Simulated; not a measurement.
Results of revPBE (PAW) for rock-salt CsF.

Run with plane-wave cutoff 520 eV, 10×10×10 k mesh, Fermi–Dirac smearing 0.01 eV, scalar-relativistic PAW data made under PBE.

Pressure at four volumes; x = ln(V/31.015 Å³). One pressure is withheld.

| V (Å³/atom) | x | P (GPa) |
|---|---|---|
| 29.154 | -0.0619 | ? |
| 29.774 | -0.0408 | 0.714 |
| 31.015 | 0.0000 | 0.000 |
| 32.876 | 0.0583 | -0.796 |

Task: Pass a parabola P(x) through the three rows shown, estimate the bulk modulus and its pressure derivative near zero pressure, and predict the withheld pressure.

Result: Slopes between the rows: (0.000 − (0.714))/(0.0000 − (-0.0408)) = -17.50 and (-0.796 − (0.000))/(0.0583 − (0.0000)) = -13.65 GPa. Their difference over the span 0.0991 is c = 3.85/0.0991 = 38.8 GPa, so P(x) = 0.714 + (-17.50)(x − (-0.0408)) + 38.8 (x − (-0.0408))(x − (0.0000)). At the middle row B = −dP/dx = −[-17.50 + 38.8 × 0.0408] = 15.9 GPa, and B′ = dB/dP = 2c/B = 4.9. At x = -0.0619 the parabola gives 1.134 GPa; the run gives 1.141 GPa. The Birch–Murnaghan fit to the energies at all volumes has B0 = 15.8 GPa and B′ = 5.0.

Note: the cell is over a tenth larger than the published one (another phase or state, or a fault of the published cell, is possible).

Spin–orbit coupling is not included.

The program is a quantum-chemistry and plane-wave code.
